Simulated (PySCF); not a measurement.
Molecule: `n1(C)cccc1`, C5H7N.

Atom-mapped SMILES (the numbers label the heavy atoms): `[CH3:1][n:2]1[cH:3][cH:4][cH:5][cH:6]1`. Hydrogens are named by the atom that carries them.

Geometry PBE0-D3(BJ)/def2-SVP throughout; GIAO in PySCF, gas phase, one conformer, non-relativistic; equivalent atoms averaged; functional PBE0.

For orientation, 6-31G* gives these shifts δ (against TMS, NH3 at the same level): C3/C6 112.9, C4/C5 103.8, C1 35.4, N2 142.5, H(C4)/H(C5) 5.90, H(C3)/H(C6) 6.24, H(C1) 3.40 ppm.

A run gave: C3/C6 117.0, C4/C5 107.8, C1 34.5, N2 159.5, H(C4)/H(C5) 5.98, H(C3)/H(C6) 6.17, H(C1) 3.29 ppm (shifts δ (against TMS, NH3 at the same level)).

Task: Which basis set was used in that run?
A. def2-TZVP
B. 6-311+G(2d,p)
C. 6-31G
D. def2-SVP
E. STO-3G

Result: D. N2 tells them apart best: def2-SVP gives 159.5, 6-31G gives 144.1, 6-311+G(2d,p) gives 169.6, STO-3G gives 84.2, def2-TZVP gives 174.2 ppm.

Time and hardware: 6 timed runs behind this (inputs of 13 atoms) needed 2.2 to 24 s of wall time each (median 7.2 s), on one thread of Arm Neoverse V2. The hosts were shared with other jobs, which can slow a run.
